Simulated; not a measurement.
One geometry of the cluster C6H11, several levels of theory.

```yaml
crystal:
  periodic: [false, false, false]
  atoms:
    - {symbol: C, position_ang: [-0.677705, 1.147906, 0.352383]}
    - {symbol: C, position_ang: [-1.273139, -0.253042, 0.445603]}
    - {symbol: C, position_ang: [1.089043, 0.062730, -1.033753]}
    - {symbol: C, position_ang: [1.189862, -0.894996, 0.100792]}
    - {symbol: C, position_ang: [-0.191770, -1.330517, 0.634577]}
    - {symbol: C, position_ang: [0.205198, 1.255171, -0.891386]}
    - {symbol: H, position_ang: [1.757844, -0.017289, -1.895226]}
    - {symbol: H, position_ang: [-1.472010, 1.910317, 0.323685]}
    - {symbol: H, position_ang: [-2.013337, -0.311004, 1.259213]}
    - {symbol: H, position_ang: [1.791255, -1.774861, -0.173905]}
    - {symbol: H, position_ang: [-0.095672, -1.588530, 1.701951]}
    - {symbol: H, position_ang: [-0.436092, 1.358210, -1.789756]}
    - {symbol: H, position_ang: [-1.830821, -0.446939, -0.487350]}
    - {symbol: H, position_ang: [1.746721, -0.412538, 0.933048]}
    - {symbol: H, position_ang: [-0.082371, 1.358888, 1.258471]}
    - {symbol: H, position_ang: [-0.507185, -2.254947, 0.125482]}
    - {symbol: H, position_ang: [0.800180, 2.191430, -0.863819]}
basis:
  gaussian: {orbitals: def2-TZVP, initial_orbitals: start.molden}
magnetization: {spin_polarized: true, initial_magnetization: 1}
hamiltonian: {xc: {name: revPBE}, dispersion: d4}
scf: {omitted_lower_state_checks: [starts]}
output: {orbitals: {seedname: orbitals}}
```

The file start.molden holds the orbitals of an earlier run on this structure, at another level or in another basis.

```sh
$ dft run in.yaml --threads 4 --pin off --events-out ev --progress --plain --max-ram 4787MiB
```

It prints (some lines left out):

```
Functional definition: revPBE
1564 factors; their error is unknown
mean field evaluation 1: about -6400.3691 eV, gradient 7.2e0 eV
mean field evaluation 2: about -6400.4559 eV, gradient 1.1e-1 eV
mean field evaluation 4: about -6400.3908 eV, gradient 1.3e-3 eV
mean field -6400.39078600 eV, -235.2100230448 hartree, gradient 1.4e-5 eV, S^2 0.754172; 0 other end points of the search recorded, 0 dependent functions left out
reference -6400.39085016 eV, -235.2100254025 hartree; 24, 23 occupied and 228, 229 virtual orbitals, 1564 factors
Total energy: -6401.69397446 eV, -235.2579143374 hartree
Checks for a lower state left out: starts
```

It took 6.5 s on 4 threads of Arm Neoverse V1 on a shared host.

The first input with `hamiltonian: {xc: pbe0, dispersion: d4}` (abridged; 15 s):

```
Functional definition: PBE0
mean field -6394.61285300 eV, -234.9976879233 hartree, gradient 1.4e-5 eV, S^2 0.755485
Total energy: -6394.93223990 eV, -235.0094251756 hartree
Checks for a lower state left out: starts
```

As the first input, with `correlation: {method: mp2}` and without the key `hamiltonian` (abridged; 14 s):

```
Functional definition: HF
mean field -6357.94855467 eV, -233.6502998119 hartree, gradient 2.5e-6 eV, S^2 0.765478
6 core orbitals not correlated: weight in the atoms' cores, before any rotation towards them, 1.000 or more for the frozen orbitals, at most 0.000 for the correlated occupied ones
second order -26.46384078 eV of doubles, -0.00000000 eV of singles
Total energy: -6384.41239545 eV, -234.6228280228 hartree
Checks for a lower state left out: starts
```

Geometry: PBE0-D4/def2-SVP.

Correlated methods freeze 6 core orbitals. Another isomer (doublet) lies 0.18 eV lower at PBE0-D4/def2-TZVP; other spin states weren't run for this one.
